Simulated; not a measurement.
Job for the program: R-CCSD(T)/aug-cc-pV(D+d)Z on H2O (SMILES O) with ghost functions. Files ending in .json are basis or fitting sets from the Basis Set Exchange.

Input:
```yaml
crystal:
  periodic: [false, false, false]
  atoms:
    - {symbol: O, position_ang: [0.55588435, 0.48663644, 1.37382756]}
    - {symbol: H, position_ang: [1.00482369, -0.30707393, 1.06305605]}
    - {symbol: H, position_ang: [-0.25499551, 0.54365557, 0.85674840]}
basis:
  gaussian:
    orbitals: aug-cc-pV_D+d_Z.json
    ghost_atoms:
      - {symbol: Si, position_ang: [-0.84950661, -1.02473191, 3.76169367]}
      - {symbol: Si, position_ang: [0.31241015, 0.88732455, 4.47503948]}
      - {symbol: H, position_ang: [-1.91607668, -0.67536919, 2.79001050]}
      - {symbol: H, position_ang: [-1.50050644, -1.71894224, 4.90288408]}
      - {symbol: H, position_ang: [0.06365697, -1.99955479, 3.11388607]}
      - {symbol: H, position_ang: [-0.23680540, 2.10520185, 3.83691147]}
      - {symbol: H, position_ang: [1.75617005, 0.77018337, 4.16869814]}
      - {symbol: H, position_ang: [0.17002775, 1.04065008, 5.94682186]}
magnetization: {spin_polarized: false}
correlation: {method: ccsd_t, electrons: outside_noble_gas}
scf: {lower_state_search: off}
```

Output:

```
Functional definition: HF
[...]
these checks for a lower state are left out or cut short: stability, starts, cluster_reference, orbital_swaps, neighbouring_geometries, increment
integrals: 0.42 GiB planned
1235 factors; integrals over basis functions are off by at most 1.9e-3 eV
mean field: 0.30 GiB planned
mean field evaluation 1: about -2067.3216 eV, gradient 3.3e1 eV
mean field evaluation 2: about -2067.3210 eV, gradient 3.3e1 eV
mean field evaluation 4: about -2069.1838 eV, gradient 1.5e0 eV
mean field evaluation 8: about -2069.1916 eV, gradient 5.9e-4 eV
mean field -2069.19158096 eV, -76.0413880517 hartree, gradient 2.1e-6 eV, S^2 0.000000; 0 other end points of the search recorded, 0 dependent functions left out
1 core orbitals not correlated
reference -2069.19158096 eV, -76.0413880517 hartree; 4, 4 occupied and 154, 154 virtual orbitals, 1235 factors
second order -5.99779258 eV of doubles, -0.00000000 eV of singles
coupled cluster: 1.24 GiB planned
cycle   1  -6.05376386 eV  change   -5.6e-2 eV  update   5.1e-2
cycle   2  -6.17427781 eV  change   -1.2e-1 eV  update   1.4e-2
cycle   3  -6.21017866 eV  change   -3.6e-2 eV  update   7.1e-3
cycle   4  -6.20821236 eV  change    2.0e-3 eV  update   1.3e-3
cycle   5  -6.20776005 eV  change    4.5e-4 eV  update   5.2e-4
cycle   6  -6.20791711 eV  change   -1.6e-4 eV  update   1.5e-4
cycle   7  -6.20789267 eV  change    2.4e-5 eV  update   5.2e-5
cycle   8  -6.20786917 eV  change    2.4e-5 eV  update   1.7e-5
cycle   9  -6.20786510 eV  change    4.1e-6 eV  update   5.4e-6
perturbative correction -0.14575477 eV, -0.0053563890 hartree
Total energy: -2075.54520082 eV, -76.2748792752 hartree
Checks for a lower state left out: stability, starts, cluster_reference, orbital_swaps, neighbouring_geometries, increment
```

Self-consistency was reached.

Cost: very roughly 23 core-seconds.
